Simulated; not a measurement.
CH$_{6}$Si, charge -1, doublet, at the geometry of the source list (a state made from the parent by changing its charge; the spin is typed, not shown lowest) (a gas-phase anion, which may not be bound at this level); SVWN5/aug-cc-pVDZ.

The program was given this input:
Input:
```yaml
crystal:
  periodic: [false, false, false]
  atoms:
    - {symbol: Si, position_ang: [-0.90600000, 0.10350000, -0.02030000]}
    - {symbol: C, position_ang: [0.97630000, -0.11150000, 0.02190000]}
    - {symbol: H, position_ang: [-1.47950000, -0.79850000, -1.02150000]}
    - {symbol: H, position_ang: [-1.23290000, 1.48800000, -0.36840000]}
    - {symbol: H, position_ang: [-1.46450000, -0.21230000, 1.29620000]}
    - {symbol: H, position_ang: [1.25200000, -1.13100000, 0.27800000]}
    - {symbol: H, position_ang: [1.43280000, 0.54590000, 0.75700000]}
    - {symbol: H, position_ang: [1.42180000, 0.11590000, -0.94280000]}
basis:
  gaussian:
    orbitals: aug-cc-pVDZ
hamiltonian:
  xc: {name: SVWN5}
total_charge: -1
magnetization: {spin_polarized: true, initial_magnetization: 1}
```

Predict the main parts of the log of this run.


```
Functional definition: SVWN5
961 factors; their error is unknown
mean field evaluation 1: about -8964.1269 eV, gradient 2.9e1 eV
mean field evaluation 2: about -8956.0276 eV, gradient 4.6e1 eV
mean field evaluation 4: about -8968.6664 eV, gradient 1.6e0 eV
mean field evaluation 8: about -8968.6953 eV, gradient 7.7e-2 eV
mean field evaluation 16: about -8968.6547 eV, gradient 8.5e-4 eV
mean field evaluation 32: about -8967.3181 eV, gradient 1.4e0 eV
mean field -8968.65466694 eV, -329.5919798375 hartree, gradient 8.6e-6 eV, S^2 0.750127; 10 other end points of the search recorded, 0 dependent functions left out
reference -8968.65469465 eV, -329.5919808558 hartree; 14, 13 occupied and 90, 91 virtual orbitals, 961 factors
Total energy: -8968.65469465 eV, -329.5919808558 hartree
```
